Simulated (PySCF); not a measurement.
Lewis adducts of B(CH3)3. All species are isolated molecules in the gas phase. One relaxed conformer stands for each flexible species; it need not be the lowest. Strings in code marks are SMILES.

The HOMO–LUMO gap from two functionals at the same geometries (B3LYP-D3(BJ)/def2-SVP), both in PySCF: PBE-D3(BJ)/def2-TZVP and B3LYP-D3(BJ)/def2-TZVP. B3LYP has the VWN-RPA correlation part, as in Gaussian. 

```json
[
 {"species": "free base H2O", "PBE-D3(BJ)/def2-TZVP (eV)": "6.89", "B3LYP-D3(BJ)/def2-TZVP (eV)": "8.96"},
 {"species": "free base N(CH3)3 (`CN(C)C`)", "PBE-D3(BJ)/def2-TZVP (eV)": "5.10", "B3LYP-D3(BJ)/def2-TZVP (eV)": "6.70"},
 {"species": "adduct with O(CH3)2 ([B(CH3)3(O(CH3)2)])", "PBE-D3(BJ)/def2-TZVP (eV)": "6.32", "B3LYP-D3(BJ)/def2-TZVP (eV)": "7.98"},
 {"species": "adduct with CH3CN ([B(CH3)3(CH3CN)])", "PBE-D3(BJ)/def2-TZVP (eV)": "4.50", "B3LYP-D3(BJ)/def2-TZVP (eV)": "6.27"},
 {"species": "adduct with CH3OH ([B(CH3)3(CH3OH)])", "PBE-D3(BJ)/def2-TZVP (eV)": "5.71", "B3LYP-D3(BJ)/def2-TZVP (eV)": "7.42"},
 {"species": "free base CH3OH (`CO`)", "PBE-D3(BJ)/def2-TZVP (eV)": "6.37", "B3LYP-D3(BJ)/def2-TZVP (eV)": "8.32"}
]
```

Over these rows, drawn at random from the members with no instability flagged (it was tested for open shells, ions and some series alone), PBE minus B3LYP-D3(BJ): mean -1.79 eV, from -2.07 eV to -1.61 eV.
